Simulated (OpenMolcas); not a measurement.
# doublet PN+: levels of theory compared

Aim: a comparison of 3 runs (UHF/STO-3G, USVWN5/STO-3G, ROCCSD(T)/STO-3G) of doublet PN+. 

The calculation is run with OpenMolcas 26.06.

## (1) The structure to begin with

PN+ has 2 atoms, charge +1, and is taken as a doublet. As SMILES of the parent species, `N#P`. The bond length is the one measured for the parent species. That shape belongs to the parent species and isn't relaxed for this state.

Bond lengths: N1–P2 1.491 Å.

## (2) A single-point energy at UHF/STO-3G (run 1)

Contents of geom.xyz:

```xyz
2

N      0.000000     0.000000     0.000000
P      0.000000     0.000000     1.490866
```

Contents of calc.input:

```
>>> EXPORT MOLCAS_PRINT=2

&GATEWAY
  BASLIB=$CurrDir
  COORD=geom.xyz
  BASIS=STO-3G
  GROUP=NoSym

&SEWARD

&SCF
  UHF
  CHARGE=1
  SPIN=2
  THRESHOLDS=1e-10 1e-07 1e-07 1e-05
  PRORBITALS=1 1
```

The basis set STO-3G is read from a file made from the Basis Set Exchange's data (not shown).

Started as:

```
$ export MOLCAS_MEM=1860
$ pymolcas calc.input > calc.log
```

What it wrote:

```text
--- Start Module: gateway ---
[...]
--- Stop Module: gateway /rc=_RC_ALL_IS_WELL_ ---
--- Start Module: seward ---
[...]
      Basis functions           14
--- Stop Module: seward /rc=_RC_ALL_IS_WELL_ ---
--- Start Module: scf ---
[...]
       Convergence after  23 Iterations
[...]
::    Total SCF energy                               -390.3474943170
[...]
      Total spin, S                                     0.8941315845
[...]
      Total electronic charge=   21.000000
      Total            charge=    1.000000
[...]
      Dipole Moment (debye):
      Origin of the operator (angstrom)=    0.0000    0.0000    1.0267
                   X= -1.3123E-15               Y= -8.6485E-16               Z= -2.4206E-02           Total=  2.4206E-02
      Center of Charge (angstrom)
[...]
--- Stop Module: scf /rc=_RC_ALL_IS_WELL_ ---
[...]
```

Run time: 1.9 s. Hardware: 1 thread of Arm Neoverse V1, shared host; peak memory 0.37 GiB.

## (3) The energy at USVWN5/STO-3G (run 2)

geom.xyz is that of step 2.

Contents of calc.inp:

```
* NP Kohn-Sham DFT

&GATEWAY
 BasLib=$CurrDir
 Coord=geom.xyz
 Basis=STO-3G
 Group=NoSym

&SEWARD
 GridInput
 Grid=UltraFine
 End of Grid

&SCF
 UHF
 Charge=1
 Spin=2
 KSDFT=SVWN5
 Thresholds=1e-10 1e-07 1e-07 1e-05
 PrOrbitals=1 1
```

The basis set STO-3G is read from a file made from the Basis Set Exchange's data (not shown).

Started as:

```
$ export MOLCAS_MEM=1860
$ pymolcas calc.inp > calc.log
```

What it wrote:

```text
--- Start Module: gateway ---
[...]
--- Stop Module: gateway /rc=_RC_ALL_IS_WELL_ ---
--- Start Module: seward ---
[...]
      Basis functions           14
--- Stop Module: seward /rc=_RC_ALL_IS_WELL_ ---
--- Start Module: scf ---
[...]
       Convergence after  16 Iterations
[...]
::    Total KS-DFT energy                            -389.4027095699
[...]
      Total spin, S                                     0.5070096823
[...]
      Total electronic charge=   21.000000
      Total            charge=    1.000000
[...]
      Dipole Moment (debye):
      Origin of the operator (angstrom)=    0.0000    0.0000    1.0267
                   X= -1.5676E-16               Y= -1.6352E-15               Z=  1.3820E+00           Total=  1.3820E+00
      Center of Charge (angstrom)
[...]
--- Stop Module: scf /rc=_RC_ALL_IS_WELL_ ---
[...]
```

It took 3.6 s on 1 thread of Arm Neoverse V1, shared host; peak memory 0.37 GiB.

## (4) The energy at ROCCSD(T)/STO-3G (run 3)

geom.xyz is that of step 3.

Contents of calc.input:

```
>>> EXPORT MOLCAS_PRINT=2

&GATEWAY
  BasLib = $CurrDir
  Coord = geom.xyz
  Basis = STO-3G
  Group = NoSym

&SEWARD

&SCF
  UHF
  Charge = 1
  Spin = 2
  Thresholds = 1e-10 1e-07 1e-07 1e-05
  PrOrbitals = 1 1

&RASSCF
  FileOrb = $Project.UnaOrb
  Spin = 2
  Nactel = 1 0 0
  Inactive = 10
  Ras2 = 1
  OutOrbitals = Canonical
  OrbListing = Nothing

&MOTRA
  JobIph
  Frozen = 6

&CCSDT
  CCT
  Triples = 3
  Iterations = 80
  Accuracy = 1e-08
  Extrapolation = 5 4
```

The basis set STO-3G is read from a file made from the Basis Set Exchange's data (not shown).

Started as:

```
$ export MOLCAS_MEM=1860
$ pymolcas calc.input > calc.log
```

What it wrote:

```text
--- Start Module: gateway ---
[...]
--- Stop Module: gateway /rc=_RC_ALL_IS_WELL_ ---
[...]
      Basis functions           14
[...]
       Convergence after  23 Iterations
[...]
::    Total SCF energy                               -390.3474943170
[...]
      Total spin, S                                     0.8941315845
[...]
      Number of active orbitals                  1
[...]
      Spin quantum number                      0.5
[...]
      Active orbitals                            1
[...]
      Number of CSFs                             1
[...]
      Number of root(s) required                 1
[...]
      Convergence after 11 iterations
[...]
      printout of CI-coefficients larger than  0.05 for root  1
      energy=    -390.298993
      conf/sym  1     Coeff  Weight
             1  u   1.00000 1.00000
      Natural orbitals and occupation numbers for root  1
      sym 1:   1.000000
      ************************************************************************************************************************
      *                                                    Final results                                                     *
[...]
::    RASSCF root number  1 Total energy:   -390.29899329
[...]
      Total electronic charge=   21.000000
      Total            charge=    1.000000
[...]
      Dipole Moment (debye):
      Origin of the operator (angstrom)=    0.0000    0.0000    1.0267
                   X=  8.9180E-15               Y= -1.5355E-14               Z=  1.1597E+00           Total=  1.1597E+00
      Center of Charge (angstrom)
[...]
--- Start Module: motra ---
[...]
      *** WARNING: Default frozen orbitals is overwritten by user input.
      *** Default values:   6
[...]
--- Stop Module: motra /rc=_RC_ALL_IS_WELL_ ---
--- Start Module: ccsdt ---
[...]
      Convergence after                    26  Iterations
      Total energy (diff) :    -390.46752607      -0.00000000
[...]
 METHOD                       : CCSD+T(CCSD)+<T3(1)WT1>+<T3(1)UT2> = CCSD(T)
[...]
       CCSD     =      -390.4675260690173
[...]
--- Stop Module: ccsdt /rc=_RC_ALL_IS_WELL_ ---
[...]
```

It took 2.8 s on 1 thread of Arm Neoverse V1, shared host; peak memory 0.37 GiB.

## (5) All runs side by side

```csv
run,level,integration grid,frozen core orbitals,energy (Eh),HOMO energy (eV),LUMO energy (eV),⟨S²⟩,wall time
1,UHF/STO-3G,–,–,-390.347494,-18.81,-6.06,1.694,1.9 s
2,USVWN5/STO-3G,UltraFine,–,-389.402710,-15.73,-14.76,0.764,3.6 s
3,ROCCSD(T)/STO-3G,–,6,-390.474144,–,–,–,2.8 s
```

## (6) Summary of results

| quantity | value |
| --- | --- |
| run 3: total energy | -390.47414 Eh |
| run 3: (T) correction | -6.62 mEh |

In words: In runs 1, 2, 3 the basis is minimal, so the values are rough. Spin contamination of the reference: run 1 ⟨S²⟩ = 1.69. Where it is this large, the reference is a mixture of spin states, and values that rest on it are in doubt. All runs together took 8.2 s, the longest 3.6 s.
